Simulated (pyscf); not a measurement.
Four-centre exchange: H₃C–Zn–CH₃ (SMILES [CH3][Zn][CH3]) + HCl (SMILES Cl) → CH₄ (SMILES C) + H₃C–Zn–Cl (SMILES [CH3][Zn][Cl])

Gas phase, singlet surface, charge 0. Bonds broken: C1–Zn2, H4–Cl10. Bonds formed: C1–H4, Zn2–Cl10. PySCF, gas phase, ωB97X-D3(BJ)/def2-SVP geometries.

Transition state (Å):

```xyz
11

C      0.4596    -0.8738    -0.3211
Zn    -0.2683     1.0903    -0.1501
C     -0.3405     3.0060     0.1965
H     -0.8477    -1.2762    -0.7710
H     -0.2670    -1.0124     0.4884
H      1.3874    -1.4324    -0.1644
H     -1.1508     3.2444     0.9049
H     -0.5430     3.5642    -0.7325
H      0.6031     3.3861     0.6200
Cl    -2.1865    -0.3184    -0.9678
H      0.2646    -0.6529    -1.3773
```

One imaginary mode, 1498i cm⁻¹; descent along it reached the two sides named.

```json
[
 {"bond": "C1–Zn2", "change": "breaks", "reactant side (Å)": "1.958", "saddle": "2.102", "product side": "3.1"},
 {"bond": "H4–Cl10", "change": "breaks", "reactant side (Å)": "1.286", "saddle": "1.658", "product side": "4.6"},
 {"bond": "C1–H4", "change": "forms", "reactant side (Å)": "2.8", "saddle": "1.440", "product side": "1.099"},
 {"bond": "Zn2–Cl10", "change": "forms", "reactant side (Å)": "2.9", "saddle": "2.516", "product side": "2.122"}
]
```

Electronic energies relative to the separated reactants (kcal/mol):

```json
[
 {"level": "ωB97X-D3(BJ)/def2-TZVP", "barrier": "33.3", "reaction energy": "-42.2", "reverse barrier": "75.5"},
 {"level": "PBE/def2-TZVP", "barrier": "29.4", "reaction energy": "-39.0", "reverse barrier": "68.4"},
 {"level": "r²SCAN/def2-TZVP", "barrier": "29.0", "reaction energy": "-41.4", "reverse barrier": "70.4"},
 {"level": "B3LYP-D3(BJ)/def2-TZVP", "barrier": "33.7", "reaction energy": "-41.4", "reverse barrier": "75.0"},
 {"level": "PBE0-D3(BJ)/def2-TZVP", "barrier": "30.1", "reaction energy": "-40.8", "reverse barrier": "70.9"},
 {"level": "M06-2X/def2-TZVP", "barrier": "29.9", "reaction energy": "-43.5", "reverse barrier": "73.4"},
 {"level": "ωB97M-D3(BJ)/def2-TZVP", "barrier": "34.4", "reaction energy": "-40.5", "reverse barrier": "74.9"},
 {"level": "HF/def2-TZVP", "barrier": "50.0", "reaction energy": "-48.8", "reverse barrier": "98.8"}
]
```

With ωB97M-D3(BJ)/def2-TZVP energies and thermal terms (ideal gas, 1 atm, RRHO with modes under 100 cm⁻¹ raised to 100, one conformer, R ln 2 for chiral ones without a mode under 150 cm⁻¹), in kcal/mol:

```csv
T (K),ΔH‡,ΔG‡,ΔH,ΔG
298,33.6,42.7,-38.2,-37.9
600,33.6,51.9,-39.1,-37.2
900,34.0,61.0,-39.8,-36.1
1200,34.5,69.9,-40.4,-34.7
```

This is the saddle that the search found; another between the same sides may lie lower. Elements up to Kr have no core potential and no relativistic terms here.
